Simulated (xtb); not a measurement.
**C3H8NS− (SMILES NCCC[S-]): GFN1-xTB**

What is the energy change on altering one bond length of C3H8NS− at GFN1-xTB? 

Program for the calculation: xtb 6.7.1.

2 further runs of the same task are left out: 2 set aside as unsound or not needed.

### 1 Starting point

C3H8NS−: 13 atoms, total charge -1, spin state singlet. SMILES: `NCCC[S-]`. Geometry: relaxed at GFN2-xTB. This is one conformer, not always the lowest.

Bond lengths: N1–C2 1.464 Å, C2–C3 1.520 Å, C3–C4 1.530 Å, C4–S5 1.805 Å, N1–H6 1.018 Å, N1–H7 1.016 Å, C2–H8 1.092 Å, C2–H9 1.105 Å, C3–H10 1.092 Å, C3–H11 1.101 Å, C4–H12 1.100 Å, C4–H13 1.102 Å. Some angles: N1–C2–C3 111.4°, C2–C3–C4 110.7°, C3–C4–S5 113.2°, N1–C2–H8 108.6°, N1–C2–H9 112.2°, C3–C2–H8 107.9°, C3–C2–H9 108.9°, C2–N1–H6 109.0°, C2–N1–H7 109.4°, C2–C3–H10 108.7°.

### 2 Energy and gradient at GFN1-xTB

.CHRG

```
-1
```

.UHF

```
0
```

mol.xyz

```xyz
13

N     -0.604520     1.551500     1.240050
C     -0.646140     0.516990     0.205630
C      0.665950    -0.247400     0.133240
C      0.601830    -1.329880    -0.945530
S     -0.719590    -2.528250    -0.670980
H      0.131740     2.216690     1.014660
H     -1.483200     2.061530     1.242210
H     -1.435300    -0.194940     0.457460
H     -0.872600     0.933670    -0.792500
H      0.853370    -0.713360     1.102830
H      1.492350     0.447580    -0.081760
H      1.564710    -1.860900    -0.978120
H      0.451410    -0.853230    -1.927190
```

The run is started by

```bash
$ xtb --grad --gfn1 --json -P 1 -- mol.xyz > out.txt
```

The program printed:

```text
* xtb version 6.7.1
[...]
[WARNING] Please study the warnings concerning your input carefully
-1- prog_main_parseArguments: The use of '--gfn1' is discouraged, please use '--gfn 1' next time
########################################################################
[...]
          :  # basis functions                  42          :
[...]
          :  # electrons                        32          :
[...]
          :  Hamiltonian                  GFN1-xTB          :
[...]
          :  net charge                         -1          :
          :  unpaired electrons                  0          :
[...]
   *** convergence criteria satisfied after 9 iterations ***
[...]
         ::                     SUMMARY                     ::
         :::::::::::::::::::::::::::::::::::::::::::::::::::::
         :: total energy             -17.725879912471 Eh    ::
         :: gradient norm              0.020562786984 Eh/a0 ::
         :: HOMO-LUMO gap              3.209673264297 eV    ::
         ::.................................................::
         :: SCC energy               -17.892456213089 Eh    ::
         :: -> electrostatic           0.178270339701 Eh    ::
         :: repulsion energy           0.171201781625 Eh    ::
         :: dispersion energy         -0.004625481007 Eh    ::
         :: halogen bond corr.         0.000000000000 Eh    ::
         :: add. restraining           0.000000000000 Eh    ::
         :: total charge              -1.000000000000 e     ::
         :::::::::::::::::::::::::::::::::::::::::::::::::::::
[...]
        16        2.0000           -0.0909706              -2.4754 (HOMO)
        17                          0.0269827               0.7342 (LUMO)
[...]
     #   Z sym  total        # sym  WBO       # sym  WBO       # sym  WBO
 ---------------------------------------------------------------------------
     1   7 N    2.943 --     2 C    0.971     7 H    0.970     6 H    0.970
     2   6 C    3.956 --     3 C    1.007     9 H    0.976     1 N    0.971
                             8 H    0.969
     3   6 C    3.987 --     2 C    1.007     4 C    0.991    10 H    0.979
                            11 H    0.977
     4   6 C    3.976 --     5 S    0.993     3 C    0.991    12 H    0.985
                            13 H    0.985
     5  16 S    1.231 --     4 C    0.993
     6   1 H    0.990 --     1 N    0.970
     7   1 H    0.989 --     1 N    0.970
     8   1 H    1.089 --     2 C    0.969
     9   1 H    1.013 --     2 C    0.976
    10   1 H    1.037 --     3 C    0.979
[...]
          | TOTAL ENERGY              -17.725879912471 Eh   |
          | GRADIENT NORM               0.020562786984 Eh/α |
          | HOMO-LUMO GAP               3.209673264297 eV   |
           -------------------------------------------------
[...]
```

Standard error:

```text
normal termination of xtb
```

It took 0.029 s on 1 thread of Intel Xeon 6975P-C (Granite Rapids), shared host.

### 3 The distorted shape, same level

mol.xyz

```xyz
13

N     -0.85245900     1.34299000     1.30455500
C     -0.89407900     0.30848000     0.27013500
C      0.41801100    -0.45591000     0.19774500
C      0.35389100    -1.53839000    -0.88102500
S     -0.96752900    -2.73676000    -0.60647500
H     -0.11619900     2.00818000     1.07916500
H     -1.73113900     1.85302000     1.30671500
H     -1.68323900    -0.40345000     0.52196500
H     -1.12053900     0.72516000    -0.72799500
H      0.60543100    -0.92187000     1.16733500
H      1.49235000     0.44758000    -0.08176000
H      1.31677100    -2.06941000    -0.91361500
H      0.20347100    -1.06174000    -1.86268500
```

The run is started by

```bash
$ xtb mol.xyz --grad --chrg -1 --gfn 1 --json > mol.out
```

The program printed:

```text
* xtb version 6.7.1
[...]
          :  # basis functions                  42          :
[...]
          :  # electrons                        32          :
[...]
          :  Hamiltonian                  GFN1-xTB          :
[...]
          :  net charge                         -1          :
          :  unpaired electrons                  0          :
[...]
   *** convergence criteria satisfied after 9 iterations ***
[...]
         ::                     SUMMARY                     ::
         :::::::::::::::::::::::::::::::::::::::::::::::::::::
         :: total energy             -17.693411261670 Eh    ::
         :: gradient norm              0.100368436277 Eh/a0 ::
         :: HOMO-LUMO gap              3.255431770384 eV    ::
         ::.................................................::
         :: SCC energy               -17.845645849312 Eh    ::
         :: -> electrostatic           0.173977964543 Eh    ::
         :: repulsion energy           0.157008514211 Eh    ::
         :: dispersion energy         -0.004773926568 Eh    ::
         :: halogen bond corr.         0.000000000000 Eh    ::
         :: add. restraining           0.000000000000 Eh    ::
         :: total charge              -1.000000000000 e     ::
         :::::::::::::::::::::::::::::::::::::::::::::::::::::
[...]
        16        2.0000           -0.0964608              -2.6248 (HOMO)
        17                          0.0231741               0.6306 (LUMO)
[...]
     #   Z sym  total        # sym  WBO       # sym  WBO       # sym  WBO
 ---------------------------------------------------------------------------
     1   7 N    2.944 --     2 C    0.973     7 H    0.970     6 H    0.967
     2   6 C    3.958 --     3 C    1.013     9 H    0.976     1 N    0.973
                             8 H    0.963
     3   6 C    3.972 --     2 C    1.013     4 C    1.003    10 H    0.983
                            11 H    0.925
     4   6 C    3.977 --     3 C    1.003    13 H    0.986    12 H    0.986
                             5 S    0.979
     5  16 S    1.239 --     4 C    0.979
     6   1 H    0.992 --     1 N    0.967
     7   1 H    0.989 --     1 N    0.970
     8   1 H    1.089 --     2 C    0.963
     9   1 H    1.016 --     2 C    0.976
    10   1 H    1.044 --     3 C    0.983
[...]
          | TOTAL ENERGY              -17.693411261670 Eh   |
          | GRADIENT NORM               0.100368436277 Eh/α |
          | HOMO-LUMO GAP               3.255431770384 eV   |
           -------------------------------------------------
[...]
```

Standard error:

```text
normal termination of xtb
```

It took 0.029 s on 1 thread of Intel Xeon 6975P-C (Granite Rapids), shared host.

### 4 Summary of results

Level: GFN1-xTB.

```
                                                          quantity          value
                                         first shape: total energy   -17.72588 Eh
                                          first shape: HOMO energy       -2.48 eV
                                          first shape: LUMO energy        0.73 eV
                                        first shape: HOMO–LUMO gap        3.21 eV
                                    first shape: dispersion energy  -12.14 kJ/mol
                             first shape: largest force on an atom     0.593 eV/Å
                                     distorted shape: total energy   -17.69341 Eh
                                      distorted shape: HOMO energy       -2.62 eV
                                      distorted shape: LUMO energy        0.63 eV
                                    distorted shape: HOMO–LUMO gap        3.26 eV
                                distorted shape: dispersion energy  -12.53 kJ/mol
                         distorted shape: largest force on an atom     3.980 eV/Å
energy change with the C3–H11 bond stretched from 1.101 to 1.431 Å       0.884 eV
```

In words: With the C3–H11 bond stretched from 1.101 to 1.431 Å the energy rises by 0.88 eV (85.2 kJ/mol). The first shape isn't relaxed at this level, so the change isn't measured from a minimum. The largest force (first shape) is 0.59 eV/Å: the shape isn't a stationary point for this species at this level.
